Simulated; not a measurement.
The input, for the program:

```yaml
crystal:
  periodic: [false, false, false]
  atoms:
    - {symbol: Si, position_ang: [0.003444, 0.004312, 0.537298]}
    - {symbol: C, position_ang: [0.002611, -0.011830, -1.172635]}
    - {symbol: H, position_ang: [0.050575, 1.291936, 1.281270]}
    - {symbol: H, position_ang: [-0.052202, -1.259791, 1.311073]}
    - {symbol: H, position_ang: [-0.094586, 0.918315, -1.813854]}
    - {symbol: H, position_ang: [-0.030876, -0.929644, -1.776669]}
basis:
  gaussian: {orbitals: 6-31G}
correlation: {active_space: {ras: {orbitals: [6, 0, 18], electrons: 12, max_holes: 2, max_particles: 2}, fixed_orbitals: true}}
accuracy: high
output: {forces: true}
```

```sh
$ dft run in.yaml --threads 1 --pin off --events-out ev --progress --plain --max-ram 2393MiB
```

Output:

```
733 factors; integrals over basis functions are off by at most 3.4e-9 eV
mean field evaluation 1: about -8950.3242 eV, gradient 2.3e1 eV
mean field evaluation 2: about -8950.3254 eV, gradient 2.3e1 eV
mean field evaluation 4: about -8951.9857 eV, gradient 1.8e0 eV
mean field evaluation 8: about -8952.0134 eV, gradient 3.4e-2 eV
mean field -8952.01340963 eV, -328.9804249113 hartree, gradient 2.2e-8 eV, S^2 0.000000; 0 other end points of the search recorded, 0 dependent functions left out
reference -8952.01340963 eV, -328.9804249113 hartree; 12, 12 occupied and 18, 18 virtual orbitals, 733 factors
state -8956.64364179 eV, -329.1505828046 hartree
the calculation of the forces begins
mean field evaluation 16: about -8952.0134 eV, gradient 2.2e-8 eV
Total energy: -8956.64364179 eV, -329.1505828046 hartree
Atom 0 at     0.003444     0.004312     0.537298 Å, force    -0.003315     0.130582     0.767315 eV/Å
Atom 1 at     0.002611    -0.011830    -1.172635 Å, force    -0.465379     0.772405    -2.486122 eV/Å
Atom 2 at     0.050575     1.291936     1.281270 Å, force    -0.032346     0.101625     0.200035 eV/Å
Atom 3 at    -0.052202    -1.259791     1.311073 Å, force     0.095386    -0.182745     0.236222 eV/Å
Atom 4 at    -0.094586     0.918315    -1.813854 Å, force     0.346925    -1.020289     0.948023 eV/Å
Atom 5 at    -0.030876    -0.929644    -1.776669 Å, force     0.058730     0.198422     0.334528 eV/Å
Dipole moment:    -0.020566    -0.005522     0.062025 e Å
```

Natural occupations: 1.9831 1.9782 1.9761 1.9722 1.9708 1.9236 0.0694 0.0300 0.0199 0.0182 0.0158 0.0149 0.0049 0.0041 0.0040 0.0033 0.0032 0.0028 0.0018 0.0014 0.0008 0.0008 0.0006 0.0004.

Forces (eV/Å):
```
Si  -0.003  0.131  0.767
C   -0.465  0.772 -2.486
H   -0.032  0.102  0.200
H    0.095 -0.183  0.236
H    0.347 -1.020  0.948
H    0.059  0.198  0.335
```

Ran on 1 thread of Arm Neoverse V1, shared host: 1.2 s wall, 0.24 GiB peak host memory.
